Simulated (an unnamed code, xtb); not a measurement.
# Relative energy of two structures of CH4AlSi+

Structure a: a singlet given by its coordinates. Structure b: a singlet given by its coordinates. Both are gas-phase species (loosely bound parts included), relaxed with r2SCAN-D4/def2-TZVP.

a (Å):

| atom | x (Å) | y (Å) | z (Å) |
| --- | --- | --- | --- |
| C | -0.5299 | 0.8187 | 0.0746 |
| Al | -3.7895 | 0.7139 | 3.0244 |
| Si | -1.4749 | 1.5977 | 1.4519 |
| H | -0.5421 | 1.5016 | -0.7867 |
| H | 0.5272 | 0.7549 | 0.3697 |
| H | -0.8833 | -0.1638 | -0.2329 |
| H | -0.8055 | 2.9185 | 1.6847 |

Close contacts (Å): C1–Si3 1.84, Al2–Si3 2.93, C1–H4 1.10, C1–H5 1.10, C1–H6 1.09, Si3–H7 1.50.

b (Å):

```yaml
atoms:
  - { symbol: C, position_ang: [0.8412, -0.5453, 0.8247] }
  - { symbol: Al, position_ang: [-0.7829, -0.6178, 1.6680] }
  - { symbol: Si, position_ang: [1.1725, 0.4008, -0.5773] }
  - { symbol: H, position_ang: [0.1074, 1.2261, -1.1765] }
  - { symbol: H, position_ang: [-2.1833, -0.6421, 2.3444] }
  - { symbol: H, position_ang: [2.4928, 0.4326, -1.2277] }
  - { symbol: H, position_ang: [1.6598, -1.1399, 1.2328] }
```

Close contacts (Å): C1–Al2 1.83, C1–Si3 1.72, C1–H7 1.09, Al2–H5 1.56, Si3–H4 1.47, Si3–H6 1.47.

Energies in hartree; the thermal terms are from r2SCAN-D4/def2-TZVP harmonic frequencies (ideal gas, rigid rotor, one conformer each, 298.15 K, 1 atm) and include the zero-point energy:

|  | a | b |
| --- | --- | --- |
| E, CCSD(T)/def2-TZVP | −571.161398 | −571.147626 |
| zero-point energy | 0.042874 | 0.037743 |
| H(298 K) − E | 0.049808 | 0.043980 |
| G(298 K) − E | 0.012948 | 0.009971 |

Work out ΔE, ΔE₀, ΔH and ΔG for a → b in kJ/mol (1 Eh = 2625.50 kJ/mol) and the equilibrium ratio [b]/[a].

1. ΔE = −571.147626 − (−571.161398) = +0.013772 Eh = +36.16 kJ/mol.
2. ΔE₀ = ΔE + ΔZPE = +0.013772 + (−0.005131) Eh = +22.69 kJ/mol.
3. ΔH = ΔE + (−0.005828) Eh = +20.86 kJ/mol.
4. ΔG = ΔE + (−0.002977) Eh = +28.34 kJ/mol, so ΔS = (ΔH − ΔG)/T = −25.1 J/(mol K).
5. kT = 0.9442 mEh, so K = [b]/[a] = exp(−ΔG/kT) = exp(−11.43) ≈ 1.1 × 10^−5.

Structure a is favoured at this temperature. An error of 4 kJ/mol in ΔG would change K by a factor of 5. Mirror images and further conformers aren't counted.

Other levels gave ΔE = +14.7 (r2SCAN-D4/def2-TZVP); +50.7 (HF/def2-TZVP); +12.6 (MP2/def2-TZVP) kJ/mol. The correlated steps freeze 11 core orbitals. Programs: unnamed code.
